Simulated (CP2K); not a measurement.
**doublet NO2F+ at 6 levels**

Wanted: a comparison of 6 runs (UHF/STO-3G, UHF/3-21G, GFN1-xTB, GFN2-xTB, PM3, PM6) of doublet NO2F+. 

Program for the calculation: CP2K 2026.2.

3 further runs of the same task are left out: 2 that didn't finish, 1 set aside as unsound or not needed.

### 1 The molecule

NO2F+ has 4 atoms, charge +1, and is taken as a doublet. SMILES of the parent species: `O=[N+]([O-])F`. The coordinates come from a PBE0-D4/def2-TZVP relaxation. That shape belongs to the parent species and isn't relaxed for this state.

Bond lengths: O1–N2 1.170 Å, N2–O3 1.170 Å, N2–F4 1.442 Å. Angles: O1–N2–O3 135.6°, O1–N2–F4 112.2°, O3–N2–F4 112.2°.

### 2 The energy at UHF/STO-3G (run 1)

The input, mol.inp:

```
&FORCE_EVAL
 METHOD QS
 &DFT
  BASIS_SET_FILE_NAME ./sto_3g.basis
  POTENTIAL_FILE_NAME POTENTIAL
  CHARGE 1
  MULTIPLICITY 2
  UKS T
  # Quickstep
  &QS
   METHOD GAPW
   EPS_DEFAULT 1.0E-10
  &END QS
  &MGRID
   CUTOFF 280
   REL_CUTOFF 50
   NGRIDS 4
  &END MGRID
  # no periodic images
  &POISSON
   PERIODIC NONE
   POISSON_SOLVER MULTIPOLE
  &END POISSON
  # SCF settings
  &SCF
   SCF_GUESS ATOMIC
   EPS_SCF 1.0E-06
   MAX_SCF 40
   &OT ON
    MINIMIZER CG
    PRECONDITIONER FULL_SINGLE_INVERSE
    LINESEARCH 3PNT
   &END OT
   &OUTER_SCF
    EPS_SCF 1.0E-06
    MAX_SCF 10
   &END OUTER_SCF
  &END SCF
  &XC
   &XC_FUNCTIONAL NONE
   &END XC_FUNCTIONAL
   &HF
    FRACTION 1
    &SCREENING
     EPS_SCHWARZ 1.0E-10
     SCREEN_ON_INITIAL_P F
    &END SCREENING
    &INTERACTION_POTENTIAL
     POTENTIAL_TYPE COULOMB
    &END INTERACTION_POTENTIAL
    &MEMORY
     MAX_MEMORY 1050
    &END MEMORY
   &END HF
  &END XC
  &PRINT
   &MOMENTS
    PERIODIC F
    REFERENCE COM
    MAX_MOMENT 1
   &END MOMENTS
   &MO_CUBES
    NLUMO 5
    NHOMO -1
    WRITE_CUBE F
   &END MO_CUBES
   &LOWDIN ON
   &END LOWDIN
   &HIRSHFELD OFF
   &END HIRSHFELD
  &END PRINT
 &END DFT
 &SUBSYS
  # vacuum box
  &CELL
   ABC [angstrom] 8.2 8.7 9
   PERIODIC NONE
  &END CELL
  &COORD
   O      0.188290     0.469930     1.120250
   N      0.079720    -0.071800     0.089140
   O      0.476580    -1.068680    -0.376880
   F     -0.744590     0.670550    -0.832510
  &END COORD
  &TOPOLOGY
   &CENTER_COORDINATES
   &END CENTER_COORDINATES
  &END TOPOLOGY
  &KIND O
   BASIS_SET STO-3G
   POTENTIAL ALL
   LEBEDEV_GRID 194
   RADIAL_GRID 100
  &END KIND
  &KIND N
   BASIS_SET STO-3G
   POTENTIAL ALL
   LEBEDEV_GRID 194
   RADIAL_GRID 100
  &END KIND
  &KIND F
   BASIS_SET STO-3G
   POTENTIAL ALL
   LEBEDEV_GRID 194
   RADIAL_GRID 100
  &END KIND
 &END SUBSYS
&END FORCE_EVAL

&GLOBAL
 PROJECT mol
 RUN_TYPE ENERGY
 PRINT_LEVEL MEDIUM
&END GLOBAL
```

Run with:

```console
$ OMP_NUM_THREADS=1 cp2k.psmp -i mol.inp -o mol.out
```

The program printed:

```text
CP2K| version string:                                       CP2K version 2026.2
[...]
 GLOBAL| Method name                                                        CP2K
[...]
 GLOBAL| Run type                                                         ENERGY
[...]
 DFT| Spin unrestricted (spin-polarized) Kohn-Sham calculation               UKS
 DFT| Multiplicity                                                             2
[...]
 DFT| Charge                                                                   1
[...]
 QS| Method:                                                                GAPW
[...]
 QS| Density cutoff [a.u.]:                                                140.0
[...]
 QS| Relative density cutoff [a.u.]:                                        25.0
[...]
                             - Atoms:                                          4
[...]
                             - Spherical basis functions:                     20
[...]
 Number of electrons:                                                         16
[...]
     1 OT CG       0.64E-01    0.5     0.70595637      -284.9654640822 -2.85E+02
[...]
     2 OT CG       0.29E-01    0.2     0.00000062      -298.9435526256 -1.31E-11
  *** SCF run converged in     2 steps ***
[...]
  Overlap energy of the core charge distribution:               0.00000032313019
  Self energy of the core charge distribution:               -298.18320688371989
  Core Hamiltonian energy:                                    -24.64521124364132
  Hartree energy:                                              52.24941765364093
  Exchange-correlation energy:                                  0.00000000000000
  Hartree-Fock Exchange energy:                               -32.72437098344557
[...]
 HOMO - LUMO gap [eV] :   15.625545
 ENERGY| Total FORCE_EVAL ( QS ) energy [hartree]           -298.943552625560983
[...]
```

It took 2.2 min on 1 thread of Arm Neoverse V2, shared host; peak memory 0.41 GiB.

### 3 The energy at UHF/3-21G (run 2)

The input, molecule.inp:

```
&GLOBAL
    PROJECT_NAME molecule
    RUN_TYPE ENERGY
    PRINT_LEVEL MEDIUM
&END

&FORCE_EVAL
    METHOD Quickstep
    &DFT
        BASIS_SET_FILE_NAME ./3_21g.basis
        POTENTIAL_FILE_NAME POTENTIAL
        CHARGE 1
        MULTIPLICITY 2
        UKS T
        &QS
            METHOD GAPW
            EPS_DEFAULT 1.0E-10
        &END
        &MGRID
            CUTOFF 280
            REL_CUTOFF 50
            NGRIDS 4
        &END
        &POISSON
            PERIODIC NONE
            POISSON_SOLVER MULTIPOLE
        &END
        &SCF
            SCF_GUESS ATOMIC
            EPS_SCF 1.0E-06
            MAX_SCF 30
            &OT ON
                MINIMIZER DIIS
                PRECONDITIONER FULL_SINGLE_INVERSE
            &END
            &OUTER_SCF
                EPS_SCF 1.0E-06
                MAX_SCF 8
            &END
        &END
        &XC
            &XC_FUNCTIONAL NONE
            &END
            &HF
                FRACTION 1
                &SCREENING
                    EPS_SCHWARZ 1.0E-10
                    SCREEN_ON_INITIAL_P F
                &END
                &INTERACTION_POTENTIAL
                    POTENTIAL_TYPE COULOMB
                &END
                &MEMORY
                    MAX_MEMORY 1050
                &END
            &END
        &END
        &PRINT
            &MOMENTS
                PERIODIC F
                REFERENCE COM
                MAX_MOMENT 1
            &END
            &MO_CUBES
                NLUMO 3
                NHOMO -1
                WRITE_CUBE F
            &END
            &LOWDIN ON
            &END
            &HIRSHFELD OFF
            &END
        &END
    &END
    &SUBSYS
        &CELL
            ABC [angstrom] 8.2 8.7 9
            PERIODIC NONE
        &END
        &COORD
            UNIT bohr
            O      0.3558165     0.8880390     2.1169657
            N      0.1506490    -0.1356823     0.1684502
            O      0.9006057    -2.0195125    -0.7122000
            F     -1.4070712     1.2671559    -1.5732159
        &END
        &TOPOLOGY
            &CENTER_COORDINATES
            &END
        &END
        &KIND O
            BASIS_SET 3-21G
            POTENTIAL ALL
            LEBEDEV_GRID 194
            RADIAL_GRID 100
        &END
        &KIND N
            BASIS_SET 3-21G
            POTENTIAL ALL
            LEBEDEV_GRID 194
            RADIAL_GRID 100
        &END
        &KIND F
            BASIS_SET 3-21G
            POTENTIAL ALL
            LEBEDEV_GRID 194
            RADIAL_GRID 100
        &END
    &END
&END
```

Run with:

```console
$ OMP_NUM_THREADS=1 cp2k.psmp -i molecule.inp -o molecule.out
```

The program printed:

```text
CP2K| version string:                                       CP2K version 2026.2
[...]
 GLOBAL| Method name                                                        CP2K
[...]
 GLOBAL| Run type                                                         ENERGY
[...]
 DFT| Spin unrestricted (spin-polarized) Kohn-Sham calculation               UKS
 DFT| Multiplicity                                                             2
[...]
 DFT| Charge                                                                   1
[...]
 QS| Method:                                                                GAPW
[...]
 QS| Density cutoff [a.u.]:                                                140.0
[...]
 QS| Relative density cutoff [a.u.]:                                        25.0
[...]
                             - Atoms:                                          4
[...]
                             - Spherical basis functions:                     36
[...]
 Number of electrons:                                                         16
[...]
     1 OT DIIS     0.80E-01    0.5     0.50514848      -276.3913012279 -2.76E+02
[...]
    18 OT DIIS     0.80E-01    0.3     0.00000099      -301.2352914928 -3.51E-10
  *** SCF run converged in    18 steps ***
[...]
  Overlap energy of the core charge distribution:               0.00000032313024
  Self energy of the core charge distribution:               -298.18320688371989
  Core Hamiltonian energy:                                    -24.66033937247425
  Hartree energy:                                              50.84485862471644
  Exchange-correlation energy:                                  0.00000000000000
  Hartree-Fock Exchange energy:                               -32.50126950589292
[...]
 HOMO - LUMO gap [eV] :   15.127811
 ENERGY| Total FORCE_EVAL ( QS ) energy [hartree]           -301.235291492775104
[...]
```

Run time: 51 s. Hardware: 1 thread of Arm Neoverse V2, shared host; peak memory 0.41 GiB.

### 4 A single-point energy at GFN1-xTB (run 3)

The input, molecule.xyz:

```xyz
4

O      0.188290     0.469930     1.120250
N      0.079720    -0.071800     0.089140
O      0.476580    -1.068680    -0.376880
F     -0.744590     0.670550    -0.832510
```

The input, molecule.inp:

```
&GLOBAL
   PROJECT molecule
   RUN_TYPE ENERGY
   PRINT_LEVEL MEDIUM
&END GLOBAL

&FORCE_EVAL
   METHOD Quickstep
   &DFT
      CHARGE 1
      MULTIPLICITY 2
      UNRESTRICTED_KOHN_SHAM T
      &QS
         METHOD XTB
         EPS_DEFAULT 1.0E-10
         &XTB
            GFN_TYPE TBLITE
            &TBLITE
               METHOD GFN1
            &END TBLITE
            CHECK_ATOMIC_CHARGES F
         &END XTB
      &END QS
      &POISSON
         PERIODIC NONE
         POISSON_SOLVER ANALYTIC
      &END POISSON
      # self-consistent field
      &SCF
         SCF_GUESS ATOMIC
         EPS_SCF 1.0E-06
         MAX_SCF 150
         ADDED_MOS 2
         &DIAGONALIZATION
            ALGORITHM STANDARD
         &END DIAGONALIZATION
         &MIXING
            METHOD DIRECT_P_MIXING
            ALPHA 0.4
         &END MIXING
         &SMEAR ON
            METHOD FERMI_DIRAC
            ELECTRONIC_TEMPERATURE [K] 300
            FIXED_MAGNETIC_MOMENT 1.0
         &END SMEAR
      &END SCF
      &PRINT
         &MOMENTS
            PERIODIC F
            REFERENCE COM
            MAX_MOMENT 1
         &END MOMENTS
         &MO ON
            ENERGIES T
            OCCUPATION_NUMBERS T
            NDIGITS 6
            &EACH
               QS_SCF 0
            &END EACH
            ADD_LAST NUMERIC
         &END MO
         &HIRSHFELD OFF
         &END HIRSHFELD
      &END PRINT
   &END DFT
   &SUBSYS
      &CELL
         ABC [angstrom] 17.2 17.7 18
         PERIODIC NONE
      &END CELL
      &TOPOLOGY
         COORD_FILE_NAME molecule.xyz
         COORD_FILE_FORMAT XYZ
         &CENTER_COORDINATES
         &END CENTER_COORDINATES
      &END TOPOLOGY
   &END SUBSYS
&END FORCE_EVAL
```

Run with:

```console
$ OMP_NUM_THREADS=1 cp2k.psmp -i molecule.inp > molecule.out 2>&1
```

The program printed:

```text
CP2K| version string:                                       CP2K version 2026.2
[...]
 GLOBAL| Method name                                                        CP2K
[...]
 GLOBAL| Run type                                                         ENERGY
[...]
                             - Atoms:                                          4
[...]
                             - Spherical basis functions:                     16
[...]
 Number of electrons:                                                         12
[...]
  *** SCF run converged in    23 steps ***
[...]
  Fermi energy:                                                -0.85618592397287
[...]
 TB_DIPOLE| Moment [Debye]          0.19805308      -0.17839805       0.22147793
 TB_DIPOLE| Derivative [a.u.]       0.00000000       0.00000000       0.00000000
[...]
 ENERGY| Total FORCE_EVAL ( QS ) energy [hartree]            -16.818744726759732
[...]
```

It took 0.24 s on 1 thread of Arm Neoverse V2, shared host.

Runs 4 to 5 aren't shown in full; the table further down has their settings and results.

### 5 The energy at PM6 (run 6)

The input, qs.inp:

```
&GLOBAL
 PROJECT qs
 RUN_TYPE ENERGY
 PRINT_LEVEL MEDIUM
&END GLOBAL
&FORCE_EVAL
 METHOD QS
 &DFT
  CHARGE 1
  MULTIPLICITY 2
  UKS T
  &QS
   METHOD PM6
   EPS_DEFAULT 1.0E-10
   &SE
    &COULOMB
     CUTOFF [angstrom] 50
     RC_RANGE [angstrom] 0
    &END COULOMB
    &EXCHANGE
     CUTOFF [angstrom] 50
     RC_RANGE [angstrom] 0
    &END EXCHANGE
   &END SE
  &END QS
  &POISSON
   PERIODIC NONE
   POISSON_SOLVER ANALYTIC
  &END POISSON
  &SCF
   SCF_GUESS ATOMIC
   EPS_SCF 1.0E-07
   MAX_SCF 40
   &OT
    MINIMIZER DIIS
    PRECONDITIONER FULL_ALL
   &END OT
   &OUTER_SCF
    EPS_SCF 1.0E-07
    MAX_SCF 8
   &END OUTER_SCF
  &END SCF
  &PRINT
   &MOMENTS
    PERIODIC F
    REFERENCE COM
    MAX_MOMENT 1
   &END MOMENTS
   &MO_CUBES
    NLUMO 1
    NHOMO -1
    WRITE_CUBE F
   &END MO_CUBES
   &HIRSHFELD OFF
   &END HIRSHFELD
  &END PRINT
 &END DFT
 &SUBSYS
  &CELL
   ABC 17.2 17.7 18
   PERIODIC NONE
  &END CELL
  &COORD
   UNIT bohr
   O      0.3558165     0.8880390     2.1169657
   N      0.1506490    -0.1356823     0.1684502
   O      0.9006057    -2.0195125    -0.7122000
   F     -1.4070712     1.2671559    -1.5732159
  &END COORD
  &TOPOLOGY
   &CENTER_COORDINATES
   &END CENTER_COORDINATES
  &END TOPOLOGY
 &END SUBSYS
&END FORCE_EVAL
```

Run with:

```console
$ OMP_NUM_THREADS=1 cp2k.psmp -i qs.inp -o qs.out
```

The program printed:

```text
CP2K| version string:                                       CP2K version 2026.2
[...]
 GLOBAL| Method name                                                        CP2K
[...]
 GLOBAL| Run type                                                         ENERGY
[...]
                             - Atoms:                                          4
[...]
                             - Spherical basis functions:                     16
[...]
 Number of electrons:                                                         12
[...]
     1 OT DIIS     0.15E+00    0.0     0.25356064       -40.9708645487 -4.10E+01
[...]
    16 OT DIIS     0.15E+00    0.0     0.00000008       -44.7300447942 -1.02E-11
  *** SCF run converged in    16 steps ***
  Core-core repulsion energy [eV]:                           1511.08049295438605
  Core Hamiltonian energy [eV]:                             -1962.02147890746051
  Two-electron integral energy [eV]:                        -1532.45086572462674
  Electronic energy [eV]:                                   -2728.24691176977376
  Total energy [eV]:                                        -1217.16641881538771
  Atomic reference energy [eV]:                              1228.24820071452609
  Heat of formation [kcal/mol]:                               255.55198179508957
[...]
 SE_DIPOLE| Moment [Debye]         -0.10449169      -1.05015696      -1.74466358
 SE_DIPOLE| Derivative [a.u.]       0.00000000       0.00000000       0.00000000
 *** WARNING in qs_scf_post_se.F:140 :: Printing of MO cube files not ***
 *** implemented for Semi-Empirical method.                           ***
 ENERGY| Total FORCE_EVAL ( QS ) energy [hartree]            -44.730044794179932
[...]
```

Run time: 0.85 s. Hardware: 1 thread of Arm Neoverse V2, shared host.

### 6 Overview of the runs

| run | level | iteration cap | ot minimizer | energy (Eh) | HOMO energy (eV) | LUMO energy (eV) | wall time |
| --- | --- | --- | --- | --- | --- | --- | --- |
| 1 | UHF/STO-3G | 40 | CG | -298.943553 | -21.89 | -6.26 | 2.2 min |
| 2 | UHF/3-21G | 30 | DIIS | -301.235291 | -24.49 | -9.74 | 51 s |
| 3 | GFN1-xTB | 150 | – | -16.818745 | -25.70 | -25.62 | 0.24 s |
| 4 | GFN2-xTB | 150 | – | -14.960802 | -23.40 | -23.19 | 0.24 s |
| 5 | PM3 | 40 | CG | -43.092547 | – | – | 1.4 s |
| 6 | PM6 | 40 | DIIS | -44.730045 | – | – | 0.85 s |

### 7 Results

```
                quantity           value
     run 6: total energy    -44.73004 Eh
run 6: heat of formation  255.6 kcal/mol
```

In run 1 the basis is minimal, so the values are rough. Spin contamination of the reference: run 2 ⟨S²⟩ = 1.24, run 1 ⟨S²⟩ = 1.01. Force-field and semi-empirical energies have zeros of their own, so their totals don't compare. All runs together took 3.1 min, the longest 2.2 min.
